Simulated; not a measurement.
## HGe–PH$_{2}$, triplet: vertical spin and charge gaps

Geometry (PBE0/def2-TZVP stationary point for this spin, not checked as a minimum):

```xyz
5

Ge    0.0000    0.0592    0.7076
P     0.0000   -0.1466   -1.5837
H     0.0000   -1.2954    1.4708
H     1.0395    0.7664   -1.9000
H    -1.0395    0.7664   -1.9000
```

Basis cc-pVDZ. Only valence electrons are correlated (noble-gas cores and the filled d shells of p-block atoms frozen). Prefix R: restricted or restricted open-shell reference; prefix U: unrestricted. Active spaces: valence = (12e, 11o) chosen from the atoms' valence shells. No spin–orbit coupling is included, and no scalar relativity.

Gaps are energies of the second state less the first, at fixed atoms, for a selection of the levels run; each method lands on the state that its own search finds for that charge and spin.

HF rows: UHF is the lowest solution found. Coupled cluster chose its determinant by a search with trial CCSD, here up to 0.07 eV above the lowest Hartree–Fock solution of its kind, and MP2 stands on that determinant too. For open shells CISD is restricted-active-space CI with the open shells as a complete middle space.

Quintet less triplet: 6.298 eV at UCCSDT(Q).

| level | gap (eV) | error (meV) |
| --- | --- | --- |
| UMP2 | 6.373 | 75 |
| UCCSD | 6.300 | 2 |
| UCCSD(T) | 6.314 | 16 |
| BCCD(T) | 6.313 | 15 |
| UCCSDT | 6.298 | 0 |
| PBE | 6.171 | -127 |
| r2SCAN | 6.176 | -122 |
| PBE0 | 6.226 | -72 |
| B3LYP | 6.366 | 68 |
| wB97M-V | 6.464 | 166 |
| B2PLYP | 6.407 | 109 |
| RPA-PBE | 6.338 | 40 |

Removing an electron, to the doublet: 7.305 eV at UCCSDT(Q).

```csv
level,gap (eV),error (meV)
UHF,7.071,-234
UMP2,7.366,61
CISD,7.317,12
UCCSD,7.307,2
UCCSD(T),7.309,4
BCCD(T),7.302,-3
UCCSDT,7.305,0
PBE,7.379,74
r2SCAN,7.622,317
PBE0,7.493,188
B3LYP,7.372,67
wB97M-V,7.380,75
B2PLYP,7.302,-3
RPA-PBE,7.334,29
```

Removing an electron, to the quartet: 9.830 eV at UCCSDT(Q).

```json
{"level": "UHF", "gap (eV)": "8.933", "error (meV)": "-897"}
{"level": "UCCSD", "gap (eV)": "9.791", "error (meV)": "-39"}
{"level": "UCCSD(T)", "gap (eV)": "9.828", "error (meV)": "-2"}
{"level": "BCCD(T)", "gap (eV)": "9.833", "error (meV)": "3"}
{"level": "UCCSDT", "gap (eV)": "9.825", "error (meV)": "-5"}
{"level": "CASSCF (valence space)", "gap (eV)": "8.994", "error (meV)": "-836"}
{"level": "PBE", "gap (eV)": "10.070", "error (meV)": "240"}
{"level": "r2SCAN", "gap (eV)": "10.069", "error (meV)": "239"}
{"level": "PBE0", "gap (eV)": "10.068", "error (meV)": "238"}
{"level": "B3LYP", "gap (eV)": "10.148", "error (meV)": "318"}
```

In so small a basis the reference is far from its limit while semilocal and hybrid functionals are nearer theirs (RPA and double hybrids share part of the reference's basis error), so the functionals' errors here hold much of the reference's basis and frozen-core error, which can add to them or hide them.

Full CI isn't at hand for all of this; UCCSDT(Q) serves as the reference, and is uncertain by the last step of the cluster series or more. The frozen core follows each run's orbitals, which can shift R against U totals by a few meV for light atoms and by up to 0.1 eV past Ca.

Run times: 115 timed runs behind this (inputs of 5 atoms) took 2 s to 3.3 min of wall time each (median 8 s), on one thread of AMD EPYC. Among them: PBE/cc-pVDZ (7 runs), 2.3 to 12 s each; PBE0/cc-pVDZ (8 runs), 2.6 to 11 s each; BCCD(T)/cc-pVDZ (7 runs), 3.2 to 33 s each; r2SCAN/cc-pVDZ (7 runs), 4.4 to 30 s each; wB97M-V/cc-pVDZ (7 runs), 12 to 37 s each; CCSDT(Q)/cc-pVDZ (14 runs), 19 s to 3.3 min each. Launch command: `dft run in.yaml --threads 1 --pin off --events-out ev --progress --plain --max-ram 2393MiB`. Each time covers all that its run computed. The hosts were shared, and the program was a development build.
